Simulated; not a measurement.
Reactions of C3H5FO2, SMILES `COC1(F)CO1`.

Gas-phase electronic energies from the program, PBE0-D4/def2-TZVP geometries. CCSD(T)/CBS is the MP2 limit (def2-TZVPP, def2-QZVPP) plus CCSD(T) − MP2 in def2-TZVPP, frozen cores. This one scheme is used for every species, atoms too. No spin–orbit coupling; open shells (•) take unrestricted orbitals. Spin–orbit coupling would lower the free atoms: a little for C, F, O. One conformer a species, not always the lowest.

```
                                   reaction  CCSD(T)/CBS(def2) (kJ/mol)
                `COC1(F)CO1` → `OC1(O)CC1F`                           ?
     `COC1(F)CO1` → 3 C• + F• + 5 H• + 2 O•                           ?
`COC1(F)CO1` + CH₃SH → `CSC1(F)CO1` + CH₃OH                           9
  `COC1(F)CO1` + HCl → `FC1(Cl)CO1` + CH₃OH                          40
        `COC1(F)CO1` + H₂ → `COC1CO1` + H–F                         -66
                `COC1(F)CO1` → `CC1(F)OCO1`                         -75
```

Task: Fill in the missing values. (Best estimate.)

Result: The calculation gave: `COC1(F)CO1` → `OC1(O)CC1F`: -23.7 kJ/mol; `COC1(F)CO1` → 3 C• + F• + 5 H• + 2 O•: +4425.2 kJ/mol.

Largest T1 diagnostic: 0.012, for `CSC1(F)CO1`.

Wall-clock times of runs on species here (2 to 11 atoms): CCSD(T)/def2-QZVPP single point (5 runs), 0.15 to 87 s each; CCSD(T)/def2-TZVPP single point (11 runs), 0.1 s to 5.2 min each. They ran on 2 to 4 threads of various Arm Neoverse and Intel Xeon processors (where recorded). Some hosts were shared, and the program was a development build.
